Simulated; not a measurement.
Run this with the program's Python interface and show what comes out.

The script, `energy_c4h7no.py`:
```python
"""Single point of C4H7NO."""

from pathlib import Path
import warnings

import dft as az
from ase import Atoms

warnings.simplefilter("ignore", az.DeckWarning)

atoms = Atoms(["C", "N", "C", "C", "C", "O", "H", "H", "H", "H", "H", "H", "H"], positions=[
    (-0.6794, -1.3302, 0.8078),
    (0.2678, -0.2807, 0.4597),
    (1.4206, -0.7859, -0.2387),
    (-0.2185, 0.9494, -0.1551),
    (-0.7483, 1.926, -0.6622),
    (-1.2545, 3.0535, -1.1841),
    (-0.2451, -2.0965, 1.3742),
    (-1.141, -1.6916, -0.1146),
    (-1.517, -0.8339, 1.4564),
    (2.2097, 0.0014, -0.3072),
    (1.1887, -1.1655, -1.1999),
    (1.9261, -1.5934, 0.3674),
    (-1.1886, 3.8124, -0.5888),
])
geometry = az.Crystal.molecule_from_ase(atoms)

job = (
    geometry.calculation()
    .basis(gaussian="def2-SVPD")
    .functional(az.LibraryFunctional("SVWN5"))
    .orbitals()
)
done = job.run(runs_dir="runs")
data = done.report

for key in ("converged", "free_energy_ev", "reference_energy_ev", "n_frozen", "n_occupied", "n_virtual"):
    print(f"{key:22s} {data[key]}")

state = data["mean_field"]["state"]
print(f"mean field: {state['energy']['hartree']:.7f} Ha, <S^2> = {abs(state['spin_squared']):.4f}, stability: {state.get('stability', {}).get('kind')}")

lines = Path(data["orbitals_path"]).read_text().splitlines()
field_of = lambda key: [line.split("=")[1].strip() for line in lines if line.startswith(key)]
orbitals = [(27.211386 * float(e), s, float(n)) for e, s, n in zip(field_of("Ene="), field_of("Spin="), field_of("Occup="))]
homo = max(e for e, _, n in orbitals if n > 0.5)
lumo = min(e for e, _, n in orbitals if n < 0.5)
print(f"HOMO {homo:.3f} eV, LUMO {lumo:.3f} eV, gap {lumo - homo:.3f} eV")
```

```console
$ python energy_c4h7no.py
converged              True
free_energy_ev         -7724.606096193615
reference_energy_ev    -7724.606096193615
n_frozen               0
n_occupied             [23, 23]
n_virtual              [156, 156]
mean field: -283.8740381 Ha, <S^2> = 0.0000, stability: minimum
HOMO -4.923 eV, LUMO -0.752 eV, gap 4.171 eV
```

Reading the output:
- Total energies depend on the basis set; only differences at equal settings carry meaning.
- The geometry is a force-field or estimated start, not a minimum of this method, and the basis set is short of its limit.
- Levels such as HOMO and LUMO are orbital energies: with these approximate functionals they aren't the ionisation energy and electron affinity, and their gap isn't the fundamental gap.
- Finished in 3.9 s on 1 thread of Arm Neoverse V1 (shared host), peak memory 0.28 GiB.
